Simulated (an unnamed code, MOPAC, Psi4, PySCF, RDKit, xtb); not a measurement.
Pair of molecules: C2H4 (SMILES C=C) (first 6 atoms) with C2H2 (SMILES C#C); geometry from B3LYP-D3(BJ)/def2-TZVP, rigid monomers moved along the line of their centres of mass till C2···H9 is 2.51 Å.
(charge 0, multiplicity 1):
| atom | x (Å) | y (Å) | z (Å) |
|---|---|---|---|
| C | -0.3878 | -0.5642 | -0.4190 |
| C | 0.3435 | 0.5412 | -0.4330 |
| H | 0.0664 | -1.5477 | -0.4226 |
| H | -1.4705 | -0.5308 | -0.4056 |
| H | -0.1107 | 1.5247 | -0.4318 |
| H | 1.4262 | 0.5077 | -0.4487 |
| C | 0.0221 | 0.0108 | 3.0639 |
| C | 0.0374 | 0.0191 | 4.2613 |
| H | 0.0095 | 0.0021 | 1.9987 |
| H | 0.0500 | 0.0278 | 5.3237 |

```csv
level,interaction energy (kcal/mol),"minus MP2/CBS(aug-cc-pVDZ, aug-cc-pVTZ) + ΔCCSD(T)/aug-cc-pVDZ",cost
MMFF94,2.03,3.01,-
UFF,1.88,2.86,-
GFN-FF,-0.88,0.10,-
PM3,-1.21,-0.23,-
PM6,-0.41,0.57,-
HF/STO-3G (no counterpoise),0.10,1.08,-
HF/3-21G (no counterpoise),-1.35,-0.37,-
HF/6-31G*,0.73,1.71,-
HF/6-31G* (no counterpoise),0.03,1.01,-
HF/aug-cc-pVDZ,1.02,2.00,-
HF/aug-cc-pVTZ,0.96,1.94,-
PBE/def2-TZVPPD,-0.57,0.41,×1
PBE-D3(BJ)/def2-TZVPPD,-1.48,-0.50,×1
PBE-D4/def2-TZVPPD,-1.40,-0.42,×1
BP86/6-31G* (no counterpoise),-0.76,0.22,-
r2SCAN/def2-TZVPPD,-0.71,0.27,×2
r2SCAN-D3(BJ)/def2-TZVPPD,-1.09,-0.11,×2
r2SCAN-D4/def2-TZVPPD,-1.03,-0.05,×2
B3LYP/3-21G (no counterpoise),-2.18,-1.20,-
B3LYP/6-31G*,-0.25,0.73,-
B3LYP/6-311+G** (no counterpoise),0.08,1.06,-
B3LYP-D3(BJ)/def2-TZVPPD,-1.23,-0.25,×1
B3LYP-D4/def2-TZVPPD,-1.05,-0.07,×1
PBE0/def2-TZVPPD,-0.60,0.38,×1
PBE0-D3(BJ)/def2-TZVPPD,-1.46,-0.48,×1
PBE0-D4/def2-TZVPPD,-1.37,-0.39,×1
M06-2X/6-31G* (no counterpoise),-1.69,-0.71,-
wB97X-V/def2-TZVPPD,-0.93,0.05,×3
wB97M-V/def2-TZVPPD,-0.94,0.04,×3
MP2/6-31G*,-0.26,0.72,-
MP2/6-31G* (no counterpoise),-1.64,-0.67,-
MP2/aug-cc-pVDZ,-0.70,0.28,-
MP2/aug-cc-pVTZ,-1.10,-0.12,×1
"MP2/CBS(aug-cc-pVDZ, aug-cc-pVTZ)",-1.24,-0.26,-
SCS-MP2/aug-cc-pVDZ,-0.17,0.81,-
SCS-MP2/aug-cc-pVTZ,-0.55,0.43,-
CCSD/aug-cc-pVDZ,-0.16,0.81,-
CCSD(T)/aug-cc-pVDZ,-0.43,0.54,×8
"MP2/CBS(aug-cc-pVDZ, aug-cc-pVTZ) + ΔCCSD(T)/aug-cc-pVDZ",-0.98,0.00,×10
SAPT0/jun-cc-pV(D+d)Z,-0.67,0.31,-
```

 The comparison column counts from a level with limits of its own.

The rows run from -2.18 (B3LYP/3-21G (no counterpoise)) to 2.03 kcal/mol (MMFF94). In aug-cc-pVDZ the value moves HF 1.02, MP2 -0.70, CCSD -0.16, CCSD(T) -0.43, a shift of -1.45 from HF to CCSD(T). From aug-cc-pVDZ to aug-cc-pVTZ MP2 changes by -0.40. The dispersion term adds -0.91 in PBE-D3(BJ), -0.83 in PBE-D4, -0.38 in r2SCAN-D3(BJ). The 5 functionals in def2-TZVPPD without D3 or D4 span 0.37, from wB97M-V to PBE.

Interaction energies are E(AB) − E(A) − E(B) at the monomers' geometry in the complex; basis-set methods are counterpoise corrected. Rows marked so take none. RDKit's UFF carries no charges.

Frozen-core correlation. CBS: X⁻³ extrapolation of the correlation energy, Hartree–Fock from the larger set. Rows in 3-21G, 6-311+G**, 6-31G*, STO-3G carry no dispersion term and start afresh at each structure (6-31G* with six Cartesian d functions). MP2/6-31G* freezes PySCF's default core. The state that PM3, PM6 reach isn't checked.

Programs: unnamed code (Gaussian orbitals); MOPAC for PM3, PM6 (differences of heats of formation); Psi4 for SAPT; PySCF for 3-21G rows, 6-311+G** rows, 6-31G* rows, STO-3G rows, the dispersion terms; RDKit for the force fields; xtb for the GFN methods.

Costs are rough ratios of core time to PBE/def2-TZVPPD (about 5 s over the structures, on one shared machine); a dash marks a level with no comparable run of its own.

The unnamed code is an electronic-structure program.
